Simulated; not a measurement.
Volume per atom (Å³) in related cells

A. Os (hcp, P6₃/mmc)
B. Ir (fcc, Fm-3m)

Plane-wave PAW calculations with the program, its PAW set soft_1. Each column's cells are at rest at that level. The structures are the rest points that the relaxations reached, not proven lowest.

```tsv
system	PBE	r2SCAN (own geometry)
A	14.28	14.03
B	14.50	14.22
```

With PBE the value of B exceeds that of A by 0.22 Å³. With r2SCAN (own geometry) the value of B exceeds that of A by 0.19 Å³.
